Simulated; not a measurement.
Input file:

```yaml
crystal:
  periodic: [false, false, false]
  atoms:
    - {symbol: Sb, position_ang: [0.000000, 0.000000, 0.000000]}
    - {symbol: H, position_ang: [0.000000, 0.000000, 1.716000]}
basis:
  gaussian: {orbitals: def2-TZVPP, fitting: {mean_field: def2-universal-jkfit}}
total_charge: 1
magnetization: {spin_polarized: false, initial_magnetization: 3}
correlation: {method: ccsd_t, electrons: outside_noble_gas, diis_vectors: 12}
scf: {lower_state_search: light}
```

```sh
$ dft run in.yaml --threads 1 --pin off --events-out ev --progress --plain --max-ram 2393MiB
```

The program prints:

```
236 factors; integrals over basis functions are off by at most 1.2e0 eV
mean field evaluation 1: about -6515.9732 eV, gradient 9.0e0 eV
mean field evaluation 2: about -6516.3461 eV, gradient 2.9e0 eV
mean field evaluation 4: about -6516.3800 eV, gradient 3.4e-1 eV
mean field evaluation 8: about -6516.3859 eV, gradient 2.4e-6 eV
mean field -6516.38591193 eV, -239.4727652984 hartree, gradient 2.4e-6 eV, S^2 3.750000; 0 other end points of the search recorded, 0 dependent functions left out
mean field evaluation 16: about -6516.4521 eV, gradient 2.9e0 eV
9 core orbitals not correlated: weight in the atoms' cores, before any rotation towards them, 0.999 or more for the frozen orbitals, at most 0.000 for the correlated occupied ones
reference -6516.38591193 eV, -239.4727652984 hartree; 4, 1 occupied and 51, 54 virtual orbitals, 236 factors
second order -1.63591265 eV of doubles, -0.05592217 eV of singles
cycle   1  -1.97030345 eV  change   -2.8e-1 eV  update   4.7e-2
cycle   2  -2.08699024 eV  change   -1.2e-1 eV  update   2.1e-2
cycle   3  -2.09520970 eV  change   -8.2e-3 eV  update   7.9e-3
cycle   4  -2.09743055 eV  change   -2.2e-3 eV  update   2.8e-3
cycle   5  -2.09675135 eV  change    6.8e-4 eV  update   1.1e-3
cycle   6  -2.09684310 eV  change   -9.2e-5 eV  update   3.4e-4
cycle   7  -2.09688970 eV  change   -4.7e-5 eV  update   8.4e-5
cycle   8  -2.09688393 eV  change    5.8e-6 eV  update   1.8e-5
cycle   9  -2.09687938 eV  change    4.5e-6 eV  update   6.0e-6
perturbative correction -0.06446108 eV, -0.0023689011 hartree
Total energy: -6518.54725240 eV, -239.5521930955 hartree
```

Ran on 1 thread of Arm Neoverse V2, shared host: 0.66 s wall, 0.17 GiB peak host memory.
